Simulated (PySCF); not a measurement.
One of the candidates below gave these computed data.

All candidates are C3H5OP.

| technique | computed result |
| --- | --- |
| Rotational structure | rotational constants A, B, C: 10.054, 2.770, 2.434 GHz [GFN2-xTB] |
| Triplet | lowest triplet excitation (Tamm–Dancoff): 4.53 eV [TDA B3LYP/def2-SVPD] |
| Polarisability | 60.3 au [B3LYP/def2-SVPD] |
| UV, first state | lowest singlet excitation: 4.97 eV (249 nm, f = 0.002) [TDDFT B3LYP/def2-SVPD] |
| 13C NMR | chemical shifts (computed TMS as zero) by class: 183.0 (1 C), 160.9 (1 C), 19.1 (1 C) ppm [GIAO PBE0/pcSseg-1] |
| NMR, other nuclei | isotropic shieldings of nuclei other than C and H, by class: 245 (1 O), 448 (1 P) ppm [GIAO PBE0/pcSseg-1] |
| 1H NMR | chemical shifts (computed TMS as zero) by class: 8.92 (1 H), 7.67 (1 H), 2.55 (3 H) ppm [GIAO PBE0/pcSseg-1] |

Electronic properties: PySCF, gas phase, density fitting. Levels stand in brackets. Geometry: GFN2-xTB; no solvent, vibrations or thermal averaging. NMR classes are plain means over equivalent atoms (diastereotopic ones count apart unless rotation or inversion swaps them), as if these changed places fast.

Problem. Which candidate is it?
A. `CC1=C[P@@H]1=O`
B. `CP1(=O)C=C1`
C. `COCC#P`

Solution. A. It is `CC1=C[P@@H]1=O`. Numbering: `[CH3:1][C:2]1=[CH:3][P@@H:4]1=[O:5]`. 3 carbons fall into 3 classes; from least to most shielded: fully substituted alkene carbon [C2] (183.0 ppm), alkene CH carbon [C3] (160.9 ppm), allylic carbon [C1] (19.1 ppm). Hydrogen classes from least to most shielded: 1 H on an alkene CH carbon, C3 (8.92 ppm), 1 H on a phosphoryl phosphorus, P4 (7.67 ppm), 3 H on an allylic carbon, C1 (2.55 ppm). The other shieldings belong to: 245 ppm, phosphoryl oxygen [O5]; 448 ppm, phosphoryl phosphorus [P4]. S1 is mainly HOMO→LUMO (weight 0.99); the largest Löwdin shares of the orbital it empties are 0.42 on the phosphoryl oxygen, 0.19 on the phosphoryl phosphorus, 0.15 on the fully substituted alkene carbon and 0.14 on the alkene CH carbon, of the orbital it fills 0.36 on the alkene CH carbon, 0.34 on the fully substituted alkene carbon, 0.09 on the phosphoryl phosphorus and 0.07 on the vinylic hydrogen. The optimised geometry has point group C1 and is an asymmetric top.

The others, at the same levels:
- `COCC#P` fails: its computed 13C shifts are 182.3 (1 C), 69.8 (1 C), 57.8 (1 C) ppm, 1H shifts are 4.38 (2 H), 3.64 (3 H) ppm and rotational constant A is 10.566 GHz (against 10.054 GHz).
- `CP1(=O)C=C1` fails: it has 2 carbon classes against 3; its computed 13C shifts are 178.3 (2 C), 22.4 (1 C) ppm, 1H shifts are 9.60 (2 H), 1.82 (3 H) ppm and rotational constant A is 6.260 GHz (against 10.054 GHz).

Each candidate is one conformer, not necessarily the lowest. The conformers computed, where there is a choice (atom-mapped SMILES and torsion angles):
- `[CH3:1][O:2][CH2:3][C:4]#[P:5]`: C1–O2–C3–C4 65°

Timing: 6 timed runs behind this (inputs of 10 atoms) took 9.4 to 39 s of wall time each (median 17 s), on one thread of various Arm Neoverse and Intel Xeon processors (where recorded). Among them: PBE0/pcSseg-1 NMR shielding (3 runs), 9.4 to 22 s each; TDDFT B3LYP/def2-SVPD, 39 s. Each time covers all that its run computed. Some hosts were shared, so the times are rough.
